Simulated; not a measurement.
Program: an electronic-structure code. Geometries: PBE0-D4/def2-TZVP. ΔE: electronic, gas phase. CCSD(T)/CBS adds triple-zeta CCSD(T) − MP2 to the extrapolated MP2 energy (def2 sets, frozen cores). This one scheme is used for every species. Functionals use def2-TZVPP. B3LYP here is the variant with VWN-RPA as its local correlation; programs differ in this. One conformer a species, not always the lowest.

Consider the substitution at a C–O bond: `COC(N)(F)F` + `C=N` → `C=NC(N)(F)F` + CH₃OH.

Is it downhill or uphill in electronic energy at CCSD(T)/CBS, and by how much? (Estimate.)

Computed: Uphill: ΔE = +1.2 kcal/mol.

What do these levels give: B3LYP-D4, ωB97M-V, B2PLYP, PBE, r2SCAN, B3LYP, HF/def2-TZVPP, MP2/def2-TZVPP, SCS-MP2/def2-TZVPP, HF/def2-QZVPP, SCS-MP2/def2-QZVPP, HF/CBS(def2)? (An estimate is asked.)

The program gave: B3LYP-D4 1.2, ωB97M-V 1.9, B2PLYP 1.4, PBE 0.6, r2SCAN 1.7, B3LYP 1.3, HF/def2-TZVPP 3.5, MP2/def2-TZVPP 0.9, SCS-MP2/def2-TZVPP 1.4, HF/def2-QZVPP 3.4, SCS-MP2/def2-QZVPP 0.9, HF/CBS(def2) 3.4 kcal/mol.

Largest T1 diagnostic among the species: 0.012.

In def2-TZVPP, CCSD(T) changes the Hartree–Fock value by −1.5 kcal/mol (the triples alone add −0.2 kcal/mol) and MP2 changes it by −2.6 kcal/mol.

Wall-clock times of runs on species here (5 to 11 atoms): PBE0-D4/def2-TZVPP single point (4 runs), 0.8 to 2.9 s each; CCSD(T)/def2-TZVPP single point (4 runs), 2.5 s to 3.1 min each. They ran on 2 to 4 threads of Arm Neoverse V1 or Intel Xeon Platinum 8259CL (where recorded). Some hosts were shared with other jobs. The program was a development build.
